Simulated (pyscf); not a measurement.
1,1-elimination: H₂N–SiH(NH₂)–NH₂ -> NH₃ + H₂N–Si:–NH₂ [singlet]

Gas phase, singlet surface, charge 0. Bonds broken: N1–Si2, Si2–H7. Bonds formed: N1–H7. Structures and frequencies: ωB97X-D3(BJ)/def2-SVP in PySCF. MP2 and CC: frozen core, UHF for open shells. ΔMP2 is the change of the MP2 total energy from the triple- to the quadruple-zeta basis.

Transition state (Å):

```xyz
11

N      0.7588     0.5310     1.1365
Si    -0.9270     0.9362     0.3044
N     -1.1399    -0.0693    -1.0927
N     -1.9783     0.4132     1.5978
H      0.8238     0.1880     2.0960
H      1.5692     0.2786     0.5724
H      0.3215     1.8184     0.7948
H     -0.7829     0.2069    -1.9996
H     -1.3456    -1.0632    -1.0480
H     -2.2328    -0.5706     1.6594
H     -2.7922     0.9876     1.7925
```

One imaginary mode, 1581i cm⁻¹; descent along it reached the two sides named, in the forms told below.

```json
[
 {"bond": "N1–Si2", "change": "breaks", "reactant side (Å)": "1.726", "saddle": "1.923", "product side": "2.166"},
 {"bond": "Si2–H7", "change": "breaks", "reactant side (Å)": "1.496", "saddle": "1.605", "product side": "2.8"},
 {"bond": "N1–H7", "change": "forms", "reactant side (Å)": "2.8", "saddle": "1.402", "product side": "1.020"}
]
```

Electronic energies relative to the reactant's lowest minimum found (kJ/mol):

| level | barrier | reaction energy | reverse barrier |
|---|---|---|---|
| ωB97X-D3(BJ)/def2-TZVP | 342.8 | +200.5 | 142.3 |
| PBE/def2-TZVP | 286.3 | +167.6 | 118.7 |
| r²SCAN/def2-TZVP | 314.9 | +196.8 | 118.1 |
| B3LYP-D3(BJ)/def2-TZVP | 322.3 | +180.8 | 141.6 |
| PBE0-D3(BJ)/def2-TZVP | 317.5 | +191.7 | 125.8 |
| M06-2X/def2-TZVP | 336.0 | +192.7 | 143.3 |
| ωB97M-D3(BJ)/def2-TZVP | 333.1 | +182.3 | 150.8 |
| HF/def2-TZVP | 409.6 | +192.7 | 216.9 |
| MP2/def2-QZVPP | 338.5 | +201.3 | 137.2 |
| CCSD/def2-TZVPP | 350.3 | +185.7 | 164.5 |
| CCSD(T)/def2-TZVPP | 336.7 | +184.8 | 151.9 |
| CCSD(T)/def2-TZVPP + ΔMP2(QZVPP) | 335.9 | +187.4 | 148.6 |

With CCSD(T)/def2-TZVPP + ΔMP2(QZVPP) energies and thermal terms (ideal gas, 1 atm, RRHO with modes under 100 cm⁻¹ raised to 100, one conformer, R ln 2 for chiral ones without a mode under 150 cm⁻¹), in kJ/mol:

| T (K) | ΔH‡ | ΔG‡ | ΔH | ΔG |
|---|---|---|---|---|
| 298 | 325.5 | 320.4 | +188.7 | +146.5 |
| 600 | 325.0 | 315.3 | +185.1 | +104.8 |
| 900 | 323.6 | 310.7 | +179.7 | +65.8 |
| 1200 | 321.9 | 306.7 | +173.8 | +28.7 |

On the product side the descent ends in an adduct with a N–Si contact, 22.5 kJ/mol under the separated species and 164.8 kJ/mol under the saddle at ωB97X-D3(BJ)/def2-TZVP. What is counted as broken (N–Si) persists as a longer contact in the product adduct; parting that adduct is a step of its own. This is the saddle that the search found; another between the same sides may lie lower. For the reactant and the separated products, the CCSD(T) − MP2 part came from the unnamed code, without density fitting; the saddle's CCSD(T) used density fitting.
